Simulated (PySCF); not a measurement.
Predicted microwave data (PBE0/def2-SVPD in PySCF (dipole) on a GFN2-xTB geometry, gas phase) for one isomer of C6H8:

| Quantity | Value |
| --- | --- |
| Rotational constants | A = 26807, B = 1360, C = 1294 MHz |
| Dipole components | \|μa\| = 0.00 D, \|μb\| = 0.00 D, \|μc\| = 0.00 D |
| Inertial defect | 0.00 u·Å² |
| κ | -0.99 |

Question: Which structure is it? (One computed conformer of each.)
A. `[CH2:1]=[CH:2]/[CH:3]=[CH:4]/[CH:5]=[CH2:6]` with C1–C2–C3–C4 180°, C3–C4–C5–C6 180°
B. `CC#CC1CC1`
C. `C#C[C@@H]1C[C@@H]1C`
D. `C=C=C=C(C)C`

Answer: A. It is C=C/C=C/C=C, a near-prolate asymmetric top, point group C2h. The candidates at the same level (rigid rotor, commonest isotopes):

| SMILES | A (MHz) | B (MHz) | C (MHz) | μa (D) | μb (D) | μc (D) | Δ (u·Å²) | point group | rotor |
| --- | --- | --- | --- | --- | --- | --- | --- | --- | --- |
| C=C/C=C/C=C | 26807 | 1360 | 1294 | 0.00 | 0.00 | 0.00 | 0.00 | C2h | near-prolate asymmetric top |
| C=C=C=C(C)C | 8443 | 1851 | 1547 | 1.19 | 0.00 | 0.00 | -6.25 | – | near-prolate asymmetric top |
| CC#CC1CC1 | 13528 | 1617 | 1589 | 0.06 | 0.01 | 0.17 | -31.92 | – | – |
| C#C[C@@H]1C[C@@H]1C | 6090 | 2931 | 2284 | 0.98 | 0.16 | 0.07 | -34.11 | C1 | asymmetric top |

`C#C[C@@H]1C[C@@H]1C` has B 116 % too high; `CC#CC1CC1` has A 50 % too low; `C=C=C=C(C)C` has A 69 % too low. No structure here is proved a minimum.

Time and hardware: 4 timed runs behind this (TDDFT PBE0/def2-SVPD; inputs of 14 atoms) took 18 to 34 s of wall time each, on one thread of Arm Neoverse N1 (where recorded). Some hosts were shared with other jobs, which can slow a run.
